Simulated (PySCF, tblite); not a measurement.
# C6H11NO: Lewis adducts

What do calculations give for the Lewis adducts of C6H11NO (`C[C@@H]1CCC(=O)N1C`)?

Computed with tblite 0.8.0 and PySCF 2.14.0 and routines of our own; the level stands in each step. Atoms count from 0.

### Step 1. The system as given

19 atoms, charge 0, multiplicity 1; geometry from: start built from the parent or by distance geometry.

### Step 2. Optimising the geometry with GFN2-xTB

Job settings and geometry (Å):

```
{"job": {"kind": "relax", "xc": "GFN2-xTB", "basis": "xTB"}, "charge": 0, "multiplicity": 1}
C     -0.135500     1.781200     0.496900
C      0.042500     0.622900    -0.475100
C     -1.252400    -0.024300    -0.871400
C     -1.539900    -1.056800     0.175200
C     -0.154300    -1.460500     0.663800
O      0.107400    -2.422300     1.340800
N      0.733700    -0.492500     0.164600
C      2.140600    -0.440000     0.551100
H     -0.671200     1.479400     1.412000
H     -0.739000     2.579200     0.024300
H      0.803700     2.207300     0.800800
H      0.614600     0.932800    -1.329400
H     -2.101500     0.702200    -0.960600
H     -1.136000    -0.519400    -1.852200
H     -2.075600    -1.917500    -0.212800
H     -2.094600    -0.652600     1.065200
H      2.468700    -1.426000     0.887300
H      2.714600    -0.148700    -0.323800
H      2.254700     0.274000     1.369600
```

Run with:

```
> OMP_NUM_THREADS=1 python redox_run.py task.json out
```

This one command runs all jobs of the session in turn.

What it wrote:

```text
step      E/eV     max force
  0    -693.21654    2.111
  1    -693.35403    0.973
  2    -693.36693    0.853
  3    -693.37922    0.321
  4    -693.38974    0.276
  5    -693.39700    0.352
  6    -693.40199    0.204
  7    -693.40496    0.115
  8    -693.40668    0.108
  9    -693.40783    0.106
 10    -693.40860    0.060
 11    -693.40923    0.056
 12    -693.40982    0.069
 13    -693.41038    0.072
 14    -693.41085    0.048
 15    -693.41126    0.046
 16    -693.41173    0.056
 17    -693.41229    0.069
 18    -693.41286    0.063
 19    -693.41337    0.059
 20    -693.41386    0.063
 21    -693.41446    0.075
 22    -693.41520    0.081
 23    -693.41595    0.058
 24    -693.41655    0.061
 25    -693.41703    0.057
 26    -693.41745    0.054
 27    -693.41782    0.051
 28    -693.41815    0.042
 29    -693.41844    0.042
 30    -693.41870    0.037
 31    -693.41890    0.030
 32    -693.41903    0.027
 33    -693.41914    0.026
 34    -693.41928    0.029
 35    -693.41944    0.035
 36    -693.41961    0.030
 37    -693.41979    0.033
 38    -693.41999    0.037
 39    -693.42020    0.037
 40    -693.42039    0.030
 41    -693.42052    0.024
 42    -693.42060    0.021
 43    -693.42067    0.020
 44    -693.42072    0.018
 45    -693.42078    0.018
 46    -693.42085    0.021
 47    -693.42093    0.027
 48    -693.42101    0.025
 49    -693.42109    0.026
 50    -693.42118    0.024
 51    -693.42127    0.022
 52    -693.42136    0.021
 53    -693.42143    0.020
 54    -693.42151    0.023
 55    -693.42156    0.019
 56    -693.42160    0.012
 57    -693.42163    0.010
```

Relaxation path: (not every step is listed)

```csv
step,energy from step 0 (eV),largest force (eV/Å)
0,0.0000,2.1113
1,-0.1375,0.9728
2,-0.1504,0.8531
3,-0.1627,0.3209
4,-0.1732,0.2763
5,-0.1805,0.3519
6,-0.1854,0.2037
7,-0.1884,0.1148
8,-0.1901,0.1084
12,-0.1933,0.0693
16,-0.1952,0.0562
20,-0.1973,0.0633
24,-0.2000,0.0609
28,-0.2016,0.0422
32,-0.2025,0.0270
36,-0.2031,0.0303
40,-0.2038,0.0298
44,-0.2042,0.0177
48,-0.2045,0.0246
52,-0.2048,0.0215
53,-0.2049,0.0199
54,-0.2050,0.0228
55,-0.2050,0.0194
56,-0.2051,0.0117
57,-0.2051,0.0099
```

Distances of close pairs at the start and the end, largest changes first:

```csv
bond,before (Å),after (Å),change (Å)
C4–N6,1.405,1.350,-0.055
C1–C2,1.501,1.538,+0.037
C2–H12,1.121,1.088,-0.033
C3–H15,1.124,1.092,-0.032
C2–C3,1.498,1.527,+0.029
N6–C7,1.460,1.436,-0.024
C1–H11,1.074,1.098,+0.024
C0–H9,1.107,1.087,-0.020
```

The final coordinates are the input of the step that follows.

### Step 3. Vibrational analysis with GFN2-xTB

Job settings and geometry (Å):

```
{"job": {"kind": "ir", "xc": "GFN2-xTB", "basis": "xTB"}, "charge": 0, "multiplicity": 1}
C     -0.138765     1.839774     0.480320
C      0.040898     0.622121    -0.428441
C     -1.300954     0.000018    -0.849830
C     -1.525570    -1.122535     0.161095
C     -0.125797    -1.466204     0.648673
O      0.208735    -2.449496     1.270811
N      0.696468    -0.466514     0.265002
C      2.099549    -0.444037     0.569146
H     -0.721888     1.570559     1.357667
H     -0.652518     2.633066    -0.056580
H      0.827050     2.217380     0.807010
H      0.642961     0.912496    -1.299007
H     -2.103570     0.734688    -0.849648
H     -1.218055    -0.416227    -1.854187
H     -2.009202    -2.000306    -0.262660
H     -2.116138    -0.794640     1.018490
H      2.354804    -1.409326     1.004022
H      2.682192    -0.287241    -0.341589
H      2.340193     0.344926     1.286126
```

What it wrote:

```text
mode    cm-1     km/mol
  1      91.4      2.08
  2     126.2      1.19
  3     142.3      2.26
  4     171.5      4.38
  5     219.0      0.60
  6     278.5      5.58
  7     340.3      2.88
  8     420.1      0.76
  9     479.0     10.06
 10     530.1     11.67
 11     627.3      7.33
 12     650.3      4.81
 13     777.6      3.49
 14     818.0      8.88
 15     922.2      3.52
 16     960.3      4.32
 17     974.8     11.18
 18    1038.7      4.73
 19    1051.7     12.46
 20    1065.3      4.10
 21    1098.5     76.54
 22    1112.0      3.59
 23    1123.1      9.89
 24    1157.5      7.64
 25    1197.6      5.68
 26    1238.9     13.72
 27    1266.7     12.83
 28    1278.4     24.15
 29    1308.7      1.35
 30    1327.3     23.03
 31    1392.2     38.88
 32    1401.9      4.73
 33    1407.0    116.69
 34    1457.0      2.10
 35    1464.0     11.24
 36    1481.3      6.75
 37    1485.4      6.49
 38    1494.9      0.24
 39    1498.4      2.88
 40    1774.9    658.50
 41    2896.5     50.75
 42    2953.9     33.63
 43    2974.9     44.62
 44    2978.2      6.69
 45    2996.9     45.52
 46    3019.6     24.55
 47    3025.8     19.08
 48    3028.7      4.70
 49    3040.5     36.45
 50    3044.5     33.68
 51    3046.6     19.66
ZPE 428.598  H(298)-E 453.405  G(298)-E 342.839 kJ/mol  S 370.84 J/(mol K)
```

Which atoms move in the most intense modes:

```csv
cm⁻¹,km/mol,atoms
1098,76.5,"C4 24 %, H16 17 %, C7 16 %, H17 13 %"
1392,38.9,"H16 30 %, C7 17 %, H17 16 %, H18 13 %"
1407,116.7,"N6 38 %, C4 17 %, H17 12 %"
1775,658.5,"C4 65 %, O5 31 %"
2896,50.8,H11 93 %
2975,44.6,"H17 66 %, H18 30 %"
2997,45.5,H13 78 %
3040,36.5,"H10 57 %, H9 27 %"
```

### Step 4. Geometry optimisation at PBE0-D3(BJ)/ma-def2-SVP

Settings changed since step 3:

```diff
@@ -1,2 +1,2 @@
-{"job": {"kind": "ir", "xc": "GFN2-xTB", "basis": "xTB"}, "charge": 0, "multiplicity": 1}
+{"job": {"xc": "PBE0", "basis": "ma-def2-SVP", "d3": "d3bj", "grid": 1, "kind": "geom"}, "charge": 0, "multiplicity": 1}
 C     -0.138765     1.839774     0.480320
```

What it wrote:

```text
step   0  E = -364.60288850  max force = 0.009299
step   1  E = -364.60434185  max force = 0.002453
step   2  E = -364.60436733  max force = 0.000351
step   3  E = -364.60436211  max force = 0.000633
step   4  E = -364.60435721  max force = 0.000576
step   5  E = -364.60435973  max force = 0.000176
optimisation converged
```

It took 3.4 min on 1 thread of Intel Xeon Platinum 8259CL at 2.50GHz, shared host; peak memory 0.88 GiB.

Relaxation path:

```csv
step,energy from step 0 (eV),largest force component (eV/Å)
0,0.0000,0.4782
1,-0.0395,0.1261
2,-0.0402,0.0180
3,-0.0401,0.0326
4,-0.0400,0.0296
5,-0.0400,0.0091
```

Distances of close pairs at the start and the end, largest changes first:

```csv
bond,before (Å),after (Å),change (Å)
C4–N6,1.350,1.365,+0.015
C0–H8,1.087,1.101,+0.014
C0–H9,1.087,1.100,+0.013
C0–H10,1.087,1.100,+0.013
C3–H15,1.092,1.103,+0.011
C2–H12,1.088,1.099,+0.011
C7–H18,1.093,1.103,+0.010
C2–H13,1.090,1.101,+0.010
```

The end geometry stands in the next job.

```csv
at the end point,value
point group (found at 0.08 Å tolerance),C1
"rotational constants (GHz, main isotopes)","2.784, 2.130, 1.409"
dipole moment (D),4.25
```

### Step 5. Single point (C6H11NO): wB97X-D3(BJ)/ma-def2-SVP

Geometry: PBE0-D3(BJ)/ma-def2-SVP.

Job settings and geometry (Å):

```
{"job": {"kind": "sp", "xc": "wB97X", "basis": "ma-def2-SVP", "d3": "d3bj", "grid": 2}, "charge": 0, "multiplicity": 1}
C     -0.081042     1.849186     0.460740
C      0.054857     0.622632    -0.434514
C     -1.296545     0.022538    -0.863461
C     -1.557466    -1.083901     0.153526
C     -0.174119    -1.472673     0.642946
O      0.120230    -2.459117     1.287883
N      0.690683    -0.494629     0.243011
C      2.079898    -0.500753     0.597713
H     -0.703774     1.627464     1.341574
H     -0.548467     2.677945    -0.092082
H      0.899072     2.199162     0.817875
H      0.658926     0.894430    -1.318700
H     -2.087937     0.784060    -0.903146
H     -1.201879    -0.409623    -1.871209
H     -2.079304    -1.962875    -0.247699
H     -2.135100    -0.736944     1.026250
H      2.310658    -1.478933     1.039862
H      2.711726    -0.346678    -0.292385
H      2.322948     0.281292     1.337095
```

What it wrote:

```text
coarse grid: 15488 points
cycle   1  E = -364.9767729665  dE =  1.544e+00  |g| = 8.263e-01  |ddm| = 5.498e+00
cycle   2  E = -364.8504740889  dE =  1.263e-01  |g| = 1.226e+00  |ddm| = 3.710e+00
cycle   3  E = -365.1274656841  dE = -2.770e-01  |g| = 6.450e-02  |ddm| = 2.316e+00
cycle   4  E = -365.1283319738  dE = -8.663e-04  |g| = 4.349e-02  |ddm| = 1.913e-01
cycle   5  E = -365.1287299466  dE = -3.980e-04  |g| = 7.629e-03  |ddm| = 6.727e-02
cycle   6  E = -365.1287515177  dE = -2.157e-05  |g| = 3.619e-03  |ddm| = 2.692e-02
cycle   7  E = -365.1287563017  dE = -4.784e-06  |g| = 1.084e-03  |ddm| = 1.379e-02
final grid: 148544 points
cycle   8  E = -365.1772912163  dE = -2.428e-05  |g| = 5.739e-03  |ddm| = 7.528e-02
cycle   9  E = -365.1772876299  dE =  3.586e-06  |g| = 7.600e-03  |ddm| = 1.919e-02
cycle  10  E = -365.1772980993  dE = -1.047e-05  |g| = 4.794e-04  |ddm| = 1.130e-02
cycle  11  E = -365.1772981634  dE = -6.412e-08  |g| = 2.690e-04  |ddm| = 1.901e-03
cycle  12  E = -365.1772981846  dE = -2.119e-08  |g| = 5.782e-05  |ddm| = 1.250e-03
cycle  13  E = -365.1772981863  dE = -1.669e-09  |g| = 3.380e-05  |ddm| = 2.571e-04
converged SCF energy = -365.1772981863
```

Run time: 36 s. Hardware: 1 thread of Intel Xeon Platinum 8259CL at 2.50GHz, shared host; peak memory 0.98 GiB.

### Step 6. Geometry optimisation with GFN2-xTB

This step treats C6H12NO−, `C[C@@H]1CC[C@H]([O-])N1C`.

Job settings and geometry (Å):

```
{"job": {"kind": "relax", "xc": "GFN2-xTB", "basis": "xTB"}, "charge": -1, "multiplicity": 1}
C     -0.064800     1.843100     0.455500
C      0.044100     0.631300    -0.457500
C     -1.279100     0.014900    -0.860300
C     -1.560000    -1.069300     0.132900
C     -0.177300    -1.476500     0.654300
O      0.109200    -2.460800     1.279100
N      0.691100    -0.488800     0.232000
C      2.091300    -0.491700     0.602700
H     -0.694800     1.620600     1.340300
H     -0.557800     2.675300    -0.086800
H      0.892200     2.195200     0.811000
H      0.650500     0.887700    -1.318800
H     -2.099100     0.786400    -0.886500
H     -1.194500    -0.411500    -1.880100
H     -2.086800    -1.946000    -0.247200
H     -2.141500    -0.735000     1.047300
H      2.311900    -1.472800     1.042900
H      2.708200    -0.358100    -0.295900
H      2.320900     0.287200     1.345500
H      0.059600    -2.082200    -0.237100
```

What it wrote:

```text
step      E/eV     max force
  0    -707.26375   13.718
  1    -709.53534    5.781
  2    -710.20093    3.014
  3    -710.80163    3.034
  4    -710.90256    0.940
  5    -710.97872    0.944
  6    -711.02741    0.618
  7    -711.05198    0.455
  8    -711.07302    0.425
  9    -711.08737    0.504
 10    -711.10576    0.356
 11    -711.12023    0.331
 12    -711.13204    0.242
 13    -711.14156    0.226
 14    -711.14971    0.217
 15    -711.15638    0.189
 16    -711.16212    0.167
 17    -711.16694    0.178
 18    -711.17231    0.184
 19    -711.17961    0.207
 20    -711.18837    0.236
 21    -711.19667    0.225
 22    -711.20359    0.177
 23    -711.20937    0.150
 24    -711.21447    0.149
 25    -711.21854    0.161
 26    -711.22145    0.154
 27    -711.22400    0.125
 28    -711.22667    0.114
 29    -711.22898    0.093
 30    -711.23061    0.094
 31    -711.23186    0.086
 32    -711.23319    0.088
 33    -711.23468    0.117
 34    -711.23596    0.107
 35    -711.23683    0.068
 36    -711.23752    0.069
 37    -711.23824    0.079
 38    -711.23906    0.089
 39    -711.23988    0.064
 40    -711.24063    0.075
 41    -711.24143    0.068
 42    -711.24218    0.085
 43    -711.24279    0.063
 44    -711.24327    0.051
 45    -711.24372    0.050
 46    -711.24417    0.063
 47    -711.24460    0.057
 48    -711.24501    0.051
 49    -711.24541    0.051
 50    -711.24583    0.052
 51    -711.24630    0.058
 52    -711.24680    0.060
 53    -711.24729    0.067
 54    -711.24775    0.053
 55    -711.24816    0.062
 56    -711.24854    0.051
 57    -711.24888    0.047
 58    -711.24914    0.049
 59    -711.24935    0.034
 60    -711.24952    0.029
 61    -711.24972    0.031
 62    -711.24996    0.039
 63    -711.25021    0.037
 64    -711.25044    0.028
 65    -711.25060    0.030
 66    -711.25072    0.027
 67    -711.25082    0.022
 68    -711.25094    0.027
 69    -711.25106    0.030
 70    -711.25118    0.030
 71    -711.25125    0.019
 72    -711.25129    0.016
 73    -711.25133    0.016
 74    -711.25139    0.024
 75    -711.25149    0.030
 76    -711.25161    0.030
 77    -711.25176    0.028
 78    -711.25195    0.032
 79    -711.25217    0.034
 80    -711.25239    0.036
 81    -711.25258    0.031
 82    -711.25273    0.032
 83    -711.25287    0.029
 84    -711.25306    0.038
 85    -711.25329    0.041
 86    -711.25356    0.046
 87    -711.25383    0.054
 88    -711.25414    0.057
 89    -711.25460    0.060
 90    -711.25534    0.075
 91    -711.25640    0.099
 92    -711.25767    0.112
 93    -711.25882    0.096
 94    -711.25892    0.119
 95    -711.25994    0.078
 96    -711.26044    0.038
 97    -711.26076    0.031
 98    -711.26110    0.036
 99    -711.26124    0.029
100    -711.26147    0.022
101    -711.26161    0.022
102    -711.26169    0.026
103    -711.26178    0.025
104    -711.26186    0.022
105    -711.26192    0.012
106    -711.26195    0.011
107    -711.26197    0.011
108    -711.26198    0.012
109    -711.26200    0.010
```

Step by step: (not every step is listed)

```csv
step,energy from step 0 (eV),largest force (eV/Å)
0,0.0000,13.7182
1,-2.2716,5.7810
2,-2.9372,3.0140
3,-3.5379,3.0343
4,-3.6388,0.9400
5,-3.7150,0.9438
6,-3.7637,0.6181
7,-3.7882,0.4554
8,-3.8093,0.4252
17,-3.9032,0.1781
26,-3.9577,0.1538
35,-3.9731,0.0679
44,-3.9795,0.0515
53,-3.9835,0.0667
62,-3.9862,0.0393
71,-3.9875,0.0191
80,-3.9886,0.0361
89,-3.9909,0.0603
98,-3.9974,0.0365
104,-3.9981,0.0219
105,-3.9982,0.0118
106,-3.9982,0.0108
107,-3.9982,0.0108
108,-3.9982,0.0117
109,-3.9982,0.0100
```

Close pairs (by a distance rule), those that changed most:

```csv
bond,before (Å),after (Å),change (Å)
C4–N6,1.381,1.534,+0.153
C4–O5,1.201,1.274,+0.073
C4–H19,1.103,1.176,+0.072
C3–H15,1.134,1.090,-0.044
C3–C4,1.533,1.573,+0.040
C1–H11,1.084,1.119,+0.034
C1–C2,1.514,1.547,+0.032
C2–H12,1.126,1.094,-0.032
```

The next job starts from the end point, and lists it.

### Step 7. Infrared spectrum with GFN2-xTB

Job settings and geometry (Å):

```
{"job": {"kind": "ir", "xc": "GFN2-xTB", "basis": "xTB"}, "charge": -1, "multiplicity": 1}
C      0.048161     1.997353     0.236433
C      0.026906     0.559632    -0.290304
C     -1.406976     0.080091    -0.615728
C     -1.540553    -1.275263     0.068988
C     -0.059457    -1.746229     0.312428
O      0.169739    -2.678766     1.149486
N      0.520565    -0.375011     0.682482
C      1.941375    -0.436285     0.823719
H     -0.532658     2.053625     1.153982
H     -0.374423     2.680763    -0.501238
H      1.068562     2.307981     0.453570
H      0.641287     0.531767    -1.224576
H     -2.145720     0.798515    -0.248586
H     -1.537917    -0.008576    -1.697510
H     -2.096754    -2.001735    -0.524583
H     -2.011635    -1.182154     1.047672
H      2.147619    -1.359345     1.367557
H      2.473823    -0.469973    -0.151034
H      2.325594     0.417460     1.395795
H      0.365851    -1.944961    -0.765290
```

What it wrote:

```text
mode    cm-1     km/mol
  1      42.4      1.34
  2     127.6      6.54
  3     205.2      0.20
  4     222.7      2.04
  5     261.0      7.10
  6     269.8      4.71
  7     312.5      1.11
  8     441.6      1.03
  9     463.3      4.25
 10     519.4      3.80
 11     548.3      4.95
 12     602.6      8.15
 13     728.5    129.26
 14     820.2     29.59
 15     862.5     43.73
 16     902.9     33.62
 17     944.1     32.18
 18     985.6     55.98
 19    1039.7     22.95
 20    1062.1      0.60
 21    1079.7     28.36
 22    1113.3      9.93
 23    1120.5     18.00
 24    1151.3     48.83
 25    1177.5     41.77
 26    1201.6      5.46
 27    1236.4     17.21
 28    1253.3     18.19
 29    1270.6    114.00
 30    1295.3     19.32
 31    1312.1     26.67
 32    1329.7     22.96
 33    1342.1    240.71
 34    1380.0      7.53
 35    1385.5      8.08
 36    1419.6    394.44
 37    1478.9      4.48
 38    1486.8      3.09
 39    1494.1      8.07
 40    1499.5      2.11
 41    1501.5      2.60
 42    1512.3      1.97
 43    1980.8    561.82
 44    2611.6    172.92
 45    2707.5    234.47
 46    2883.3    146.43
 47    2915.8     78.68
 48    2943.5     64.18
 49    2967.8    160.21
 50    2980.1     99.66
 51    2983.2     32.88
 52    2987.9     79.47
 53    3014.1     65.10
 54    3031.5     44.24
ZPE 445.076  H(298)-E 470.039  G(298)-E 359.593 kJ/mol  S 370.44 J/(mol K)
```

The strongest bands and the atoms that carry them (share of the mass-weighted mode):

```csv
cm⁻¹,km/mol,atoms
728,129.3,"C4 32 %, N6 23 %, H14 13 %"
1342,240.7,"C4 29 %, O5 28 %, H19 27 %"
1420,394.4,"H19 44 %, C4 30 %"
1981,561.8,H19 95 %
2612,172.9,H11 93 %
2708,234.5,H17 91 %
2883,146.4,H18 92 %
2968,160.2,H14 76 %
```

### Step 8. Optimising the geometry at PBE0-D3(BJ)/ma-def2-SVP

This step treats C₆H₁₂NO−, `C[C@@H]1CC[C@H]([O-])N1C`.

Settings changed since step 7:

```diff
@@ -1,2 +1,2 @@
-{"job": {"kind": "ir", "xc": "GFN2-xTB", "basis": "xTB"}, "charge": -1, "multiplicity": 1}
+{"job": {"xc": "PBE0", "basis": "ma-def2-SVP", "d3": "d3bj", "grid": 1, "kind": "geom"}, "charge": -1, "multiplicity": 1}
 C      0.048161     1.997353     0.236433
```

What it wrote:

```text
step   0  E = -365.17249727  max force = 0.016510
step   1  E = -365.17492955  max force = 0.003467
step   2  E = -365.17514014  max force = 0.001400
step   3  E = -365.17530702  max force = 0.001287
step   4  E = -365.17533912  max force = 0.000582
step   5  E = -365.17536675  max force = 0.000376
step   6  E = -365.17537633  max force = 0.000644
step   7  E = -365.17534841  max force = 0.000594
step   8  E = -365.17538176  max force = 0.000343
optimisation converged
```

Wall time 5.7 min (1 thread of Intel Xeon Platinum 8259CL at 2.50GHz, shared host); peak memory 0.92 GiB.

Relaxation path:

```csv
step,energy from step 0 (eV),largest force component (eV/Å)
0,0.0000,0.8490
1,-0.0662,0.1783
2,-0.0719,0.0720
3,-0.0765,0.0662
4,-0.0773,0.0299
5,-0.0781,0.0193
6,-0.0783,0.0331
7,-0.0776,0.0305
8,-0.0785,0.0176
```

Close pairs (by a distance rule), those that changed most:

```csv
bond,before (Å),after (Å),change (Å)
C4–O5,1.274,1.296,+0.022
C0–H8,1.087,1.103,+0.016
C4–H19,1.176,1.160,-0.015
C3–C4,1.573,1.558,-0.015
C0–H10,1.089,1.102,+0.014
C0–H9,1.091,1.104,+0.013
C3–H15,1.090,1.102,+0.012
C7–H16,1.091,1.103,+0.012
```

The next job starts from the end point, and lists it.

```csv
at the end point,value
point group (found at 0.08 Å tolerance),C1
"rotational constants (GHz, main isotopes)","3.005, 1.943, 1.271"
```

### Step 9. Single point (C₆H₁₂NO−): wB97X-D3(BJ)/ma-def2-SVP

Geometry: PBE0-D3(BJ)/ma-def2-SVP.

Job settings and geometry (Å):

```
{"job": {"kind": "sp", "xc": "wB97X", "basis": "ma-def2-SVP", "d3": "d3bj", "grid": 2}, "charge": -1, "multiplicity": 1}
C      0.046099     2.010869     0.159606
C     -0.042785     0.554563    -0.265962
C     -1.492152     0.056500    -0.457987
C     -1.470509    -1.411368    -0.016182
C      0.025673    -1.755571     0.248596
O      0.313623    -2.734676     1.046671
N      0.500150    -0.369578     0.684214
C      1.912436    -0.333614     0.874228
H     -0.454194     2.149643     1.133037
H     -0.442952     2.666347    -0.582122
H      1.091343     2.345196     0.262990
H      0.495990     0.457733    -1.248997
H     -2.171845     0.660738     0.168591
H     -1.814487     0.197695    -1.503829
H     -1.900176    -2.101630    -0.759617
H     -2.001703    -1.563878     0.937346
H      2.181560    -1.228424     1.459645
H      2.475730    -0.377344    -0.095493
H      2.246489     0.568727     1.418137
H      0.496942    -1.859257    -0.806607
```

What it wrote:

```text
coarse grid: 16104 points
cycle   1  E = -365.5116003253  dE =  1.305e+00  |g| = 9.147e-01  |ddm| = 5.518e+00
cycle   2  E = -365.2691076066  dE =  2.425e-01  |g| = 1.433e+00  |ddm| = 1.570e+02
cycle   3  E = -365.7020660606  dE = -4.330e-01  |g| = 1.138e-01  |ddm| = 1.522e+02
cycle   4  E = -365.7048165230  dE = -2.750e-03  |g| = 6.461e-02  |ddm| = 2.114e+00
cycle   5  E = -365.7057950393  dE = -9.785e-04  |g| = 1.221e-02  |ddm| = 9.726e-01
cycle   6  E = -365.7058439534  dE = -4.891e-05  |g| = 4.934e-03  |ddm| = 4.397e-01
cycle   7  E = -365.7058533214  dE = -9.368e-06  |g| = 9.489e-04  |ddm| = 1.712e-01
final grid: 153912 points
cycle   8  E = -365.7551950756  dE = -2.949e-05  |g| = 5.333e-03  |ddm| = 1.032e-01
cycle   9  E = -365.7551934974  dE =  1.578e-06  |g| = 6.368e-03  |ddm| = 3.966e-02
cycle  10  E = -365.7552010083  dE = -7.511e-06  |g| = 4.521e-04  |ddm| = 3.161e-02
cycle  11  E = -365.7552010603  dE = -5.201e-08  |g| = 2.461e-04  |ddm| = 5.200e-03
cycle  12  E = -365.7552010774  dE = -1.708e-08  |g| = 5.756e-05  |ddm| = 3.433e-03
cycle  13  E = -365.7552010786  dE = -1.194e-09  |g| = 2.098e-05  |ddm| = 1.051e-03
converged SCF energy = -365.7552010786
```

Wall time 32 s (1 thread of Intel Xeon Platinum 8259CL at 2.50GHz, shared host); peak memory 0.99 GiB.

[end of part 1 of 2]
